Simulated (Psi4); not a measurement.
# C3H4F2 (SMILES C/C(F)=C/F) at wB97M-V/def2-SVP

Aim: the vertical singlet–triplet gap of C3H4F2 at wB97M-V/def2-SVP, from 2 runs. 

Program for the calculation: Psi4 1.11.

3 further runs of the same task are left out: 3 set aside as unsound or not needed.

## (1) The system as given

The species is C3H4F2 (9 atoms), meant as a singlet with charge 0. SMILES: `C/C(F)=C/F`. The coordinates come from a PBE0-D4/def2-TZVP relaxation.

Bond lengths: C1–C2 1.478 Å, C2–F3 1.339 Å, C2–C4 1.324 Å, C4–F5 1.333 Å, C1–H6 1.093 Å, C1–H7 1.093 Å, C1–H8 1.090 Å, C4–H9 1.081 Å. Some angles: C1–C2–F3 114.4°, C1–C2–C4 126.0°, F3–C2–C4 119.7°, C2–C4–F5 122.3°, C2–C1–H6 110.5°, C2–C1–H7 110.5°, C2–C1–H8 110.6°, C2–C4–H9 123.1°, F5–C4–H9 114.6°, H6–C1–H7 107.8°.

## (2) The energy at wB97M-V/def2-SVP

Input file calc.py:

```python
import psi4

psi4.set_memory(1600000000)
psi4.set_num_threads(1)
psi4.set_output_file('output.dat', False)

molecule = psi4.geometry("""
0 1
C      0.766000    -0.538500     0.678800
C      0.118800     0.302000    -0.350000
F      0.973700     0.962100    -1.142100
C     -1.184900     0.440400    -0.533100
F     -1.690600     1.221500    -1.488200
H      1.405700    -1.291600     0.210700
H      1.392600     0.072900     1.333800
H      0.016700    -1.045800     1.286400
H     -1.924000    -0.065400     0.072700
symmetry c1
no_reorient
no_com
""")

options = {'basis': 'def2-SVP', 'reference': 'rks', 'puream': True, 'e_convergence': 1e-09, 'd_convergence': 1e-08, 'scf_type': 'pk', 'dft_radial_points': 99, 'dft_spherical_points': 590}
psi4.set_options(options)

E = psi4.energy("wb97m-v", molecule=molecule)
print(f'total energy {E:.8f} hartree = {E * 27.211386:.5f} eV')
for k, v in sorted(psi4.core.scalar_variables().items()):
    print(f'{k:45s} {v:18.10f}')
```

Started as:

```sh
python calc.py
```

output.dat:

```text
[...]
  Running in c1 symmetry.
[...]
  Nuclear repulsion =  173.563455307554477
[...]
  Multiplicity = 1
[...]
  Nalpha       = 20
  Nbeta        = 20
[...]
    Number of basis functions: 90
[...]
   @RKS iter   1:  -315.92027086901476   -4.31956e-01   4.95486e-03 DIIS/ADIIS
[...]
   @RKS iter  13:  -316.02122013590338   -5.68434e-14   1.49074e-09 DIIS
[...]
    Orbital Energies [Eh]
    ---------------------
    Doubly Occupied:
       1A    -24.916630     2A    -24.914081     3A    -10.442647
       4A    -10.432803     5A    -10.375642     6A     -1.343697
       7A     -1.328153     8A     -0.921013     9A     -0.825079
      10A     -0.709551    11A     -0.652793    12A     -0.637028
      13A     -0.599879    14A     -0.570818    15A     -0.558084
      16A     -0.519939    17A     -0.517802    18A     -0.499123
      19A     -0.469914    20A     -0.340040
[...]
  @RKS Final Energy:  -316.02122013590338
   => Energetics <=
    Nuclear Repulsion Energy =            173.5634553075544773
    One-Electron Energy =                -778.6887469435635012
    Two-Electron Energy =                 316.7014486186765794
    DFT Exchange-Correlation Energy =     -27.7586423916931579
    Empirical Dispersion Energy =           0.0000000000000000
    VV10 Nonlocal Energy =                  0.1612652731222489
    Total Energy =                       -316.0212201359033770
[...]
 Multipole Moments:
 ------------------------------------------------------------------------------------
     Multipole            Electronic (a.u.)      Nuclear  (a.u.)        Total (a.u.)
 ------------------------------------------------------------------------------------
 L = 1.  Multiply by 2.5417464519 to convert [e a0] to [Debye]
 Dipole X            :         13.9305842          -13.9115968            0.0189874
 Dipole Y            :        -35.7107617           35.0466718           -0.6640900
 Dipole Z            :         42.3714232          -41.5643372            0.8070860
 Magnitude           :                                                    1.0453534
[...]
```

Standard output:

```text
total energy -316.02122014 hartree = -8599.37541 eV
CURRENT ENERGY                                   -316.0212201359
CURRENT REFERENCE ENERGY                         -316.0212201359
DD SOLVATION ENERGY                                 0.0000000000
DFT FUNCTIONAL TOTAL ENERGY                      -316.0212201359
DFT TOTAL ENERGY                                 -316.0212201359
DFT VV10 ENERGY                                     0.1612652731
DFT XC ENERGY                                     -27.7586423917
GRID ELECTRONS ALPHA                               20.0000001240
GRID ELECTRONS BETA                                20.0000001240
GRID ELECTRONS TOTAL                               40.0000002479
NUCLEAR REPULSION ENERGY                          173.5634553076
ONE-ELECTRON ENERGY                              -778.6887469436
PCM POLARIZATION ENERGY                             0.0000000000
PE ENERGY                                           0.0000000000
SCF ITERATION ENERGY                             -316.0212201359
SCF ITERATIONS                                     13.0000000000
SCF TOTAL ENERGY                                 -316.0212201359
TWO-ELECTRON ENERGY                               316.7014486187
XC GRID RADIAL POINTS                              99.0000000000
XC GRID SPHERICAL POINTS                          590.0000000000
XC GRID TOTAL POINTS                           496710.0000000000
```

Wall time 2.7 min (1 thread of Intel Xeon 6975P-C (Granite Rapids), shared host); peak memory 0.95 GiB.

## (3) The triplet

Input file input.json:

```json
{
 "schema_name": "qcschema_input",
 "schema_version": 1,
 "molecule": {
  "schema_name": "qcschema_molecule",
  "schema_version": 2,
  "symbols": ["C", "C", "F", "C", "F", "H", "H", "H", "H"],
  "geometry": [1.44753021, -1.01761752, 1.28274609, 0.22449946, 0.57069729, -0.66140414, 1.84002633, 1.8181055, -2.15825621, -2.23913649, 0.83223539, -1.007413, -3.19477099, 2.30830046, -2.81229042, 2.65638801, -2.44077026, 0.39816529, 2.6316326, 0.13776103, 2.52051671, 0.03155843, -1.97627558, 2.43094369, -3.63583306, -0.12358809, 0.13738309],
  "molecular_charge": 0,
  "molecular_multiplicity": 3,
  "fix_symmetry": "c1",
  "fix_com": true,
  "fix_orientation": true
 },
 "driver": "energy",
 "model": {
  "method": "wb97m-v",
  "basis": "def2-SVP"
 },
 "keywords": {
  "reference": "uks",
  "puream": true,
  "e_convergence": 1e-09,
  "d_convergence": 1e-08,
  "scf_type": "pk",
  "dft_radial_points": 99,
  "dft_spherical_points": 590,
  "maxiter": 100
 }
}
```

Started as:

```sh
psi4 --qcschema input.json -n 1 --memory 1600MB
```

stdout:

```text
[...]
  Running in c1 symmetry.
[...]
  Nuclear repulsion =  173.563455338709957
[...]
  Multiplicity = 3
[...]
  Nalpha       = 21
  Nbeta        = 19
[...]
    Number of basis functions: 90
[...]
   @UKS iter   1:  -315.74229959625114   -2.53984e-01   4.82461e-03 DIIS/ADIIS
[...]
   @UKS iter  14:  -315.84960881062722   -1.25056e-12   4.08785e-09 DIIS
[...]
   @S^2 Observed:                2.005421286E+00
[...]
    Orbital Energies [Eh]
    ---------------------
    Alpha Occupied:
       1A    -24.933803     2A    -24.925242     3A    -10.427620
       4A    -10.420796     5A    -10.370473     6A     -1.355942
       7A     -1.338799     8A     -0.937038     9A     -0.833002
      10A     -0.719311    11A     -0.665405    12A     -0.644445
      13A     -0.623003    14A     -0.583382    15A     -0.575138
      16A     -0.521299    17A     -0.520462    18A     -0.504856
      19A     -0.477882    20A     -0.397192    21A     -0.170150
    Alpha Virtual:
      22A      0.132108    23A      0.154663    24A      0.190941
      25A      0.210041    26A      0.216923    27A      0.303878
[...]
  @UKS Final Energy:  -315.84960881062722
   => Energetics <=
    Nuclear Repulsion Energy =            173.5634553387099572
    One-Electron Energy =                -778.4410908021849309
    Two-Electron Energy =                 316.6507521729964196
    DFT Exchange-Correlation Energy =     -27.7840645370338173
    Empirical Dispersion Energy =           0.0000000000000000
    VV10 Nonlocal Energy =                  0.1613390168850875
    Total Energy =                       -315.8496088106272168
[...]
 Multipole Moments:
 ------------------------------------------------------------------------------------
     Multipole            Electronic (a.u.)      Nuclear  (a.u.)        Total (a.u.)
 ------------------------------------------------------------------------------------
 L = 1.  Multiply by 2.5417464519 to convert [e a0] to [Debye]
 Dipole X            :         13.8524648          -13.9115969           -0.0591321
 Dipole Y            :        -35.5873868           35.0466717           -0.5407151
 Dipole Z            :         42.2205455          -41.5643372            0.6562084
 Magnitude           :                                                    0.8523373
[...]
```

The result, in JSON:

```text
{
 "driver": "energy",
 "model": {
  "method": "wb97m-v",
  "basis": "def2-SVP"
 },
 "success": true,
 "return_result": -315.8496088106272,
 "properties": {
  "calcinfo_nbasis": 90,
  "calcinfo_nmo": 90,
  "calcinfo_nalpha": 21,
  "calcinfo_nbeta": 19,
  "calcinfo_natom": 9,
  "nuclear_repulsion_energy": 173.56345533870996,
  "return_energy": -315.8496088106272,
  "scf_one_electron_energy": -778.4410908021849,
  "scf_two_electron_energy": 316.6507521729964,
  "scf_vv10_energy": 0.1613390168850875,
  "scf_xc_energy": -27.784064537033817,
  "scf_dipole_moment": [-0.0591320861318998, -0.5407150955566564, 0.65620835284777],
  "scf_total_energy": -315.8496088106272,
  "scf_iterations": 14
 }
}
```

Wall time 2.9 min (1 thread of Intel Xeon 6975P-C (Granite Rapids), shared host); peak memory 0.96 GiB.

## (4) What came out

At wB97M-V/def2-SVP:

```
                                        quantity          value
                           singlet: total energy  -316.02122 Eh
                          singlet: dipole moment         2.66 D
                            singlet: HOMO energy       -9.25 eV
                            singlet: LUMO energy        3.08 eV
                          singlet: HOMO–LUMO gap       12.34 eV
                           triplet: total energy  -315.84961 Eh
                          triplet: dipole moment         2.17 D
     triplet: HOMO energy (highest over α and β)       -4.63 eV
      triplet: LUMO energy (lowest over α and β)       -1.41 eV
                                   triplet: ⟨S²⟩          2.005
vertical energy of the triplet above the singlet       4.670 eV
```

At this shape the triplet lies 4.67 eV (108 kcal/mol) above the singlet.
